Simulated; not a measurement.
```yaml
crystal:
  periodic: [true, true, true]
  atoms:
    - {symbol: C, position_ang: [-0.009812, -1.109118, 0.590017]}
    - {symbol: N, position_ang: [0.462660, -0.207833, -0.446805]}
    - {symbol: C, position_ang: [-0.181885, 1.021376, -0.534647]}
    - {symbol: F, position_ang: [-1.471982, 0.868576, -0.846061]}
    - {symbol: F, position_ang: [0.400920, 1.774189, -1.469727]}
    - {symbol: F, position_ang: [-0.166451, 1.754231, 0.608802]}
    - {symbol: H, position_ang: [0.126902, -0.718827, 1.604541]}
    - {symbol: H, position_ang: [0.528170, -2.051863, 0.497127]}
    - {symbol: H, position_ang: [-1.068664, -1.313638, 0.433168]}
    - {symbol: H, position_ang: [1.463141, -0.068295, -0.433415]}
basis:
  gaussian: {orbitals: def2-mTZVP}
hamiltonian: {xc: {name: LC-wPBE}}
```

```sh
$ dft run in.yaml --threads 4 --pin off --events-out ev --progress --plain --max-ram 10444MiB
```

Q: How does the program answer? (An estimate is asked.)

A: The calculation gave: The input was rejected before any iteration.
```
Error: YAML parse error: error: line 2 column 3: crystal: missing field `lattice` (a structure is typed as `lattice` and `atoms`, a molecule's as `atoms` in Å alone, or read from a run's directory, `checkpoint`)
 --> <input>:2:3
1 | crystal:
2 |   periodic: [true, true, true]
3 |   atoms:
4 |     - {symbol: C, position_ang: [-0.009812, -1.109118, 0.590017]}
```
